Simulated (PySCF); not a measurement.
**One shape, several levels: C3H3N (Z-propargylimine)**

Wanted: a comparison of 6 runs (HF/STO-3G, BHLYP/def2-SVPD, BLYP/def2-SVPD, SVWN5/def2-SVPD, TPSS/def2-SVPD, revPBE/def2-SVPD) of C3H3N (Z-propargylimine). Input form: a Python script.

Program for the calculation: PySCF 2.14.0.

3 further runs of the same task are left out: 3 set aside as unsound or not needed.

## 1. The system as given

C3H3N has 7 atoms, charge 0, and is taken as a singlet. As SMILES, `[H]/N=C\C#C`. The C3–H6 distance was set to 2.402 Å, away from the relaxed value. At this shape a bond of the SMILES string is far longer than usual.

Bond lengths: N2–C3 1.269 Å, C3–C4 1.430 Å, C4–C5 1.202 Å, H1–N2 1.021 Å, C5–H7 1.065 Å. Angles: N2–C3–C4 126.0°, C3–C4–C5 179.5°, H1–N2–C3 110.5°, C4–C5–H7 179.6°.

## 2. The energy at HF/STO-3G (run 1)

run.py

```python
from pyscf import gto

molecule = gto.M(
    atom=[
    ('H', (-0.588291, -2.716484, -0.551628)),
    ('N', (-0.059401, -2.209734, 0.160032)),
    ('C', (-0.110861, -0.960154, -0.054138)),
    ('C', (-0.801921, -0.318574, -1.129438)),
    ('C', (-1.379641, 0.230066, -2.029768)),
    ('H', (1.046470, 0.497080, 1.464630)),
    ('H', (-1.893971, 0.708676, -2.830188)),
],
    max_memory=1860,
    spin=0,
    basis='sto-3g',
    verbose=3,
)

mf = molecule.RHF()
mf.conv_tol = 1e-10
mf.kernel()
if not mf.converged:
    mf = mf.newton().run(mf.mo_coeff, mf.mo_occ)

e_final = mf.e_tot
print('E(%s) = %.9f' % ('HF', e_final))
```

Run with:

```
OMP_NUM_THREADS=1 python run.py
```

What it wrote:

```text
converged SCF energy = -167.243530597222
E(HF) = -167.243530597
```

Run time: 0.89 s. Hardware: 1 thread of Arm Neoverse V1, shared host; peak memory 0.12 GiB.

## 3. A single-point energy at BHLYP/def2-SVPD (run 2)

input.xyz

```xyz
7
C3H3N
H     -0.588291    -2.716484    -0.551628
N     -0.059401    -2.209734     0.160032
C     -0.110861    -0.960154    -0.054138
C     -0.801921    -0.318574    -1.129438
C     -1.379641     0.230066    -2.029768
H      1.046470     0.497080     1.464630
H     -1.893971     0.708676    -2.830188
```

job.py

```python
from pyscf import gto, dft

molecule = gto.M(
    atom='input.xyz',
    max_memory=1860,
    basis='def2-svpd',
    verbose=3,
    charge=0,
)

mf = dft.RKS(molecule)
mf.xc = 'bhandhlyp'
mf.grids.level = 5
mf.conv_tol = 1e-10
mf.kernel()
if not mf.converged:
    mf = mf.newton().run(mf.mo_coeff, mf.mo_occ)

etot = mf.e_tot
print('E = %.10f Eh' % etot)
```

Run with:

```
OMP_NUM_THREADS=1 python job.py
```

What it wrote:

```text
converged SCF energy = -170.359475750534
E = -170.3594757505 Eh
```

Wall time 22 s (1 thread of Arm Neoverse V1, shared host); peak memory 0.52 GiB.

Run 3 isn't shown in full; the table further down has it.

## 4. A single-point energy at SVWN5/def2-SVPD (run 4)

calc.py

```python
from pyscf import gto, dft

mol = gto.M(
    atom='''
H   -0.588291  -2.716484  -0.551628
N   -0.059401  -2.209734   0.160032
C   -0.110861  -0.960154  -0.054138
C   -0.801921  -0.318574  -1.129438
C   -1.379641   0.230066  -2.029768
H    1.046470   0.497080   1.464630
H   -1.893971   0.708676  -2.830188
''',
    max_memory=1860,
    basis='def2-svpd',
    verbose=3,
)

calc0 = dft.RKS(mol, xc='svwn')
calc0.grids.level = 5
calc0.conv_tol = 1e-10
calc0.kernel()
if not calc0.converged:
    calc0 = calc0.newton().run(calc0.mo_coeff, calc0.mo_occ)

e_tot = calc0.e_tot
print('E = %.10f Eh' % e_tot)
```

Run with:

```
OMP_NUM_THREADS=1 python calc.py
```

What it wrote:

```text
converged SCF energy = -168.985635343066
E = -168.9856353431 Eh
```

It took 16 s on 1 thread of Arm Neoverse V1, shared host; peak memory 0.38 GiB.

Run 5 isn't shown in full; the table further down has it.

## 5. A single-point energy at revPBE/def2-SVPD (run 6)

input.xyz: that of step 3 with these lines changed.

```diff
@@ -1,3 +1,3 @@
 7
-C3H3N
+
 H     -0.588291    -2.716484    -0.551628
```

input.py

```python
from pyscf import gto, dft

mol = gto.Mole()
mol.atom = 'input.xyz'
mol.basis = 'def2-svpd'
mol.verbose = 4
mol.max_memory = 1860
mol.build()

myscf = dft.RKS(mol, xc='revpbe')
myscf.grids.level = 5
myscf.conv_tol = 1e-10
myscf.kernel()
if not myscf.converged:
    myscf = myscf.newton().run(myscf.mo_coeff, myscf.mo_occ)

e_tot = myscf.e_tot
print(f'total energy: {e_tot:.8f} hartree')
```

Run with:

```
OMP_NUM_THREADS=1 python input.py
```

What it wrote:

```text
PySCF version 2.14.0

[... 85 lines left out ...]
converged SCF energy = -170.466542280221
total energy: -170.46654228 hartree
```

It took 23 s on 1 thread of Arm Neoverse V1, shared host; peak memory 0.53 GiB.

## 6. The series

```
run             level  integration grid  energy (Eh)  dipole moment (D)  HOMO energy (eV)  LUMO energy (eV)  wall time
  1         HF/STO-3G                 –  -167.243531               2.39             -6.31              2.43     0.89 s
  2   BHLYP/def2-SVPD                 5  -170.359476               3.32             -8.05             -2.79       22 s
  3    BLYP/def2-SVPD                 5  -170.455374               3.35             -6.08             -4.15       23 s
  4   SVWN5/def2-SVPD                 5  -168.985635               3.11             -6.22             -4.23       16 s
  5    TPSS/def2-SVPD                 5  -170.530846               3.40             -6.29             -4.19       50 s
  6  revPBE/def2-SVPD                 5  -170.466542               3.31             -6.15             -4.18       23 s
```

## 7. What came out

```
            quantity          value
 run 6: total energy  -170.46654 Eh
run 6: dipole moment         3.31 D
  run 6: HOMO energy       -6.15 eV
  run 6: LUMO energy       -4.18 eV
run 6: HOMO–LUMO gap        1.96 eV
```

In words: The dipole moment (its size) runs from 2.39 D (HF/STO-3G) to 3.40 D (TPSS/def2-SVPD). The two ends differ in method and basis. The HOMO–LUMO gap runs from 1.93 eV (BLYP/def2-SVPD) to 8.74 eV (HF/STO-3G). Totals of different functionals can't be ranked against each other. In run 1 the basis is minimal, so the values are rough. In runs 1, 2, 3, 4, 5, 6 a closed-shell determinant meets a far-stretched bond, which it describes badly. All runs together took 2.2 min, the longest 50 s.
